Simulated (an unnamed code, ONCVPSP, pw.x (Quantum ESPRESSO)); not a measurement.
**What a changed setting does to a pw.x run (fcc Pa)**

Potential: optimised norm-conserving Vanderbilt (ONCV), ONCVPSP 4.0.1.1 (patched build), PBEsol; core [Xe] 4f14 5d10, reference 5f2 6s2 6p6 6d1 7s2; waves: 6s+7s: rc 2.65 bohr, ncon 4, nbas 8, qcut 4.7 1/bohr, 2 projectors; 6p: rc 2.50 bohr, ncon 3, nbas 8, qcut 5 1/bohr, 2 projectors, debl 0.4 Ha; 6d: rc 3.45 bohr, ncon 3, nbas 8, qcut 5.4 1/bohr, 3 projectors, debl 3.1 Ha; 5f: rc 2.00 bohr, ncon 5, nbas 10, qcut 8.1 1/bohr, 2 projectors, debl 0.5 Ha; local part: polynomial inside 2.00 bohr (lpopt 5, dvloc0 -1 Ha); core correction: Teter function, fcfact 3.5, rcfact 1.45. In the p channel the program set the typed energies aside and used -0.824, 0.250 Ha.

The reference run (k-mesh 12³, cutoffs 75/300 Ry, Fermi–Dirac 0.01 Ry, mixing_beta 0.4, conv_thr 1e-9, no spin) gives -4.08 GPa at 25.207 Å³/atom, where all-electron LAPW gives -4.48 GPa. This run, with its own iteration cap, changes conv_thr to 1e-12.

```
&control
  calculation='scf', prefix='x', pseudo_dir='./', outdir='./tmp', tstress=.true., disk_io='none'
/
&system
  ibrav=0, nat=1, ntyp=1, ecutwfc=75, ecutrho=300, nbnd=14,
  occupations='smearing', smearing='fd', degauss=0.01
/
&electrons
  conv_thr=1e-12, mixing_beta=0.4, electron_maxstep=50
/
ATOMIC_SPECIES
Pa 1.0 Pa.UPF
CELL_PARAMETERS angstrom
  0.00000000 2.32718221 2.32718221
  2.32718221 0.00000000 2.32718221
  2.32718221 2.32718221 0.00000000
ATOMIC_POSITIONS crystal
Pa 0.0000 0.0000 0.0000
K_POINTS automatic
12 12 12 0 0 0
```

```bash
pw.x < Pa.scf.in > Pa.scf.out
```

How does the run end?

It converges in 12 iterations; the free energy moves by +0.0 meV/atom and the pressure by +0.00 GPa. The result is that of the reference run.

```
Message from routine setup:
     using ibrav=0 with symmetry is DISCOURAGED, use correct ibrav instead
     lattice parameter (alat)  =       6.2193  a.u.
     unit-cell volume          =     170.1053 (a.u.)^3
     number of electrons       =        13.00
     number of Kohn-Sham states=           14
     kinetic-energy cutoff     =      75.0000  Ry
     charge density cutoff     =     300.0000  Ry
     scf convergence threshold =      1.0E-12
     Exchange-correlation= PBESOL
     number of k points=    72  Fermi-Dirac smearing, width (Ry)=  0.0100
     iteration #  1     ecut=    75.00 Ry     beta= 0.40
     total energy              =     -95.18363545 Ry
     estimated scf accuracy    <       0.42179694 Ry
     iteration #  2     ecut=    75.00 Ry     beta= 0.40
     total energy              =     -95.25342200 Ry
     estimated scf accuracy    <       0.00266069 Ry
     iteration #  3     ecut=    75.00 Ry     beta= 0.40
     total energy              =     -95.25489506 Ry
     estimated scf accuracy    <       0.00094859 Ry
     [... 6 iterations left out ...]
     iteration # 10     ecut=    75.00 Ry     beta= 0.40
     total energy              =     -95.25526775 Ry
     estimated scf accuracy    <          7.8E-11 Ry
     iteration # 11     ecut=    75.00 Ry     beta= 0.40
     total energy              =     -95.25526775 Ry
     estimated scf accuracy    <          7.1E-11 Ry
     iteration # 12     ecut=    75.00 Ry     beta= 0.40
     the Fermi energy is    20.0567 ev
!    total energy              =     -95.25526776 Ry
     estimated scf accuracy    <          1.1E-13 Ry
     smearing contrib. (-TS)   =      -0.00816853 Ry
     The total energy is F=E-TS. E is the sum of the following terms:
     one-electron contribution =       6.76174859 Ry
     hartree contribution      =       6.84285841 Ry
     xc contribution           =     -20.75620539 Ry
     ewald contribution        =     -88.09550084 Ry
     convergence has been achieved in  12 iterations
          total   stress  (Ry/bohr**3)                   (kbar)     P=      -40.81
     Message from routine punch:
     Nothing written, as per user request (disk_io='none')
```

The run took about 20 s on one core of a shared host (Intel(R) Xeon(R) 6975P-C, 192 threads, 378 GiB, load 68).

Quantum ESPRESSO was version 7.5.
